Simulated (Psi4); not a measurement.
**CH3NO (formaldoxime): HF/def2-SVP (sweep point 4)**

What is the vertical singlet–triplet gap of CH3NO (formaldoxime) at HF/def2-SVP (sweep point 4)? Input form: a Python script.

The calculation is run with Psi4 1.11.

**1. The molecule**

The species is CH3NO (6 atoms), meant as a singlet with charge 0. SMILES: `C=NO`. The shape is that of a PBE0-D4/def2-TZVP optimisation. This is one conformer, not always the lowest.

Bond lengths: C1–N2 1.263 Å, N2–O3 1.378 Å, C1–H4 1.083 Å, C1–H5 1.089 Å, O3–H6 0.961 Å. Angles: C1–N2–O3 112.0°, N2–C1–H4 116.5°, N2–C1–H5 122.7°, N2–O3–H6 103.2°, H4–C1–H5 120.7°.

**2. A single-point energy at HF/def2-SVP (sweep point 4)**

ch3no.py reads:

```python
import psi4

psi4.set_memory('1600 MB')
psi4.set_num_threads(1)
psi4.core.set_output_file('output.dat', False)

mol = psi4.geometry("""
0 1
C     -1.21218372     0.51978807    -1.00060998
N     -0.11408277    -1.11191485     0.35141347
O      2.06375100    -0.17787992     1.43212894
H     -2.94383425    -0.06939074    -1.91880901
H     -0.48499821     2.42869491    -1.25281283
H      2.69132905    -1.58931636     2.38867051
units bohr
symmetry c1
""")

psi4.set_options({
    'reference': 'rhf',
    'puream': True,
    'scf_type': 'pk',
})

result = psi4.energy("hf/def2-SVP", molecule=mol)
print('E =', round(result, 9))
```

Started as:

```
$ python ch3no.py
```

output.dat:

```text
[...]
  Running in c1 symmetry.
[...]
  Nuclear repulsion =   71.337756230480039
[...]
  Multiplicity = 1
[...]
  Nalpha       = 12
  Nbeta        = 12
[...]
    Number of basis functions: 57
[...]
   @RHF iter   1:  -168.66030784441665   -7.10106e-01   5.36744e-03 DIIS/ADIIS
[...]
   @RHF iter   9:  -168.71323648839837   -1.06147e-08   4.22389e-07 DIIS
[...]
    Orbital Energies [Eh]
    ---------------------
    Doubly Occupied:
       1A    -20.592283     2A    -15.627887     3A    -11.277038
       4A     -1.422115     5A     -1.145400     6A     -0.818300
       7A     -0.726662     8A     -0.658885     9A     -0.601107
      10A     -0.592434    11A     -0.446496    12A     -0.403610
[...]
  @RHF Final Energy:  -168.71323648839837
   => Energetics <=
    Nuclear Repulsion Energy =             71.3377562304800392
    One-Electron Energy =                -371.4775631980685375
    Two-Electron Energy =                 131.4265704791901044
    Total Energy =                       -168.7132364883983655
[...]
 Multipole Moments:
 ------------------------------------------------------------------------------------
     Multipole            Electronic (a.u.)      Nuclear  (a.u.)        Total (a.u.)
 ------------------------------------------------------------------------------------
 L = 1.  Multiply by 2.5417464519 to convert [e a0] to [Debye]
 Dipole X            :          0.7699983           -0.8937618           -0.1237635
 Dipole Y            :         -0.6842304            0.7604033            0.0761729
 Dipole Z            :          0.7715047           -0.8825308           -0.1110261
 Magnitude           :                                                    0.1828839
[...]
```

The script printed:

```text
E = -168.713236488
```

Run time: 3.3 s. Hardware: 1 thread of Intel Xeon at 2.70GHz, shared host; peak memory 0.2 GiB.

**3. The triplet**

job.py reads:

```python
import psi4

psi4.set_memory(1600000000)
psi4.set_num_threads(1)
psi4.set_output_file('run.log', False)

mol = psi4.geometry("""
0 3
C     -1.21218372     0.51978807    -1.00060998
N     -0.11408277    -1.11191485     0.35141347
O      2.06375100    -0.17787992     1.43212894
H     -2.94383425    -0.06939074    -1.91880901
H     -0.48499821     2.42869491    -1.25281283
H      2.69132905    -1.58931636     2.38867051
units bohr
symmetry c1
""")

psi4.set_options({
    'basis': 'def2-SVP',
    'reference': 'uhf',
    'puream': True,
    'scf_type': 'pk',
    'maxiter': 100,
})

E = psi4.energy('hf', molecule=mol)
print(f'hf energy: {E:.10f} Eh')
for k, v in sorted(psi4.core.scalar_variables().items()):
    print(f'{k:45s} {v:18.10f}')
```

Started as:

```
$ python job.py
```

run.log:

```text
[...]
  Running in c1 symmetry.
[...]
  Nuclear repulsion =   71.337756230480039
[...]
  Multiplicity = 3
[...]
  Nalpha       = 13
  Nbeta        = 11
[...]
    Number of basis functions: 57
[...]
   @UHF iter   1:  -168.45432130125792   -5.04120e-01   6.64000e-03 ADIIS/DIIS
[...]
   @UHF iter  12:  -168.55286583536522   -1.35415e-08   6.87382e-07 DIIS
[...]
   @S^2 Observed:                2.016883338E+00
[...]
    Orbital Energies [Eh]
    ---------------------
    Alpha Occupied:
       1A    -20.628452     2A    -15.666237     3A    -11.225742
       4A     -1.464905     5A     -1.182845     6A     -0.862543
       7A     -0.775832     8A     -0.682059     9A     -0.679236
      10A     -0.597845    11A     -0.526732    12A     -0.495731
      13A     -0.251293
    Alpha Virtual:
      14A      0.171765    15A      0.229769    16A      0.263684
      17A      0.359070    18A      0.417846    19A      0.631078
      20A      0.689140    21A      0.759495    22A      0.781213
      23A      0.861061    24A      0.877088    25A      0.921088
[...]
  @UHF Final Energy:  -168.55286583536522
   => Energetics <=
    Nuclear Repulsion Energy =             71.3377562304800392
    One-Electron Energy =                -371.1507462667818800
    Two-Electron Energy =                 131.2601242009365876
    Total Energy =                       -168.5528658353652247
  UHF NO Occupations:
  HONO-2 :   11  A 1.9963500
  HONO-1 :   12  A 1.0000000
[...]
 Multipole Moments:
 ------------------------------------------------------------------------------------
     Multipole            Electronic (a.u.)      Nuclear  (a.u.)        Total (a.u.)
 ------------------------------------------------------------------------------------
 L = 1.  Multiply by 2.5417464519 to convert [e a0] to [Debye]
 Dipole X            :          1.1412200           -0.8937618            0.2474582
 Dipole Y            :         -1.3768195            0.7604033           -0.6164162
 Dipole Z            :          1.2827369           -0.8825308            0.4002060
 Magnitude           :                                                    0.7754801
[...]
```

Standard output:

```text
hf energy: -168.5528658354 Eh
CURRENT ENERGY                                   -168.5528658354
CURRENT REFERENCE ENERGY                         -168.5528658354
DD SOLVATION ENERGY                                 0.0000000000
HF KINETIC ENERGY                                 168.4276944112
HF POTENTIAL ENERGY                              -336.9805602465
HF TOTAL ENERGY                                  -168.5528658354
HF VIRIAL RATIO                                     2.0007431760
NUCLEAR REPULSION ENERGY                           71.3377562305
ONE-ELECTRON ENERGY                              -371.1507462668
PCM POLARIZATION ENERGY                             0.0000000000
PE ENERGY                                           0.0000000000
SCF ITERATION ENERGY                             -168.5528658354
SCF ITERATIONS                                     12.0000000000
SCF TOTAL ENERGY                                 -168.5528658354
TWO-ELECTRON ENERGY                               131.2601242009
```

Wall time 3.3 s (1 thread of Intel Xeon at 2.70GHz, shared host); peak memory 0.2 GiB.

**4. Summary of results**

Level: HF/def2-SVP (sweep point 4).

| quantity | value |
| --- | --- |
| singlet: total energy | -168.71324 Eh |
| singlet: dipole moment | 0.46 D |
| singlet: HOMO energy | -10.98 eV |
| singlet: LUMO energy | 4.32 eV |
| singlet: HOMO–LUMO gap | 15.30 eV |
| triplet: total energy | -168.55287 Eh |
| triplet: dipole moment | 1.97 D |
| triplet: HOMO energy (highest over α and β) | -6.84 eV |
| triplet: LUMO energy (lowest over α and β) | 0.85 eV |
| triplet: ⟨S²⟩ | 2.017 |
| vertical energy of the triplet above the singlet | 4.364 eV |

In words: At this shape the triplet lies 4.36 eV (101 kcal/mol) above the singlet.
